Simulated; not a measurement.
Someone proposes this structure and relaxes it. C2H2, start arrangement: cis-bent.

```xyz
4

C     -0.4654     0.0000    -0.7600
C     -0.4654     0.0000     0.7600
H      0.4654     0.0000    -1.2950
H      0.4654     0.0000     1.2950
```
Charge 0, spin multiplicity 1.

Method: frozen-core CCSD(T)/def2-TZVP, restricted.

The run did not converge; its last values are not results. Cause: geometry relaxation stalled after 76 steps at max|allowed force component| = 6.68e1 eV/Å: a line search along the steepest descent rejected every trial down to a displacement of 9.8e-6 Å, where the energy changed by +1.78e0 eV against the -1.36e-3 eV the forces predict. The energy disagrees with the forces at that scale, a numerical failure that further steps cannot mend.

It made 76 energy evaluations.
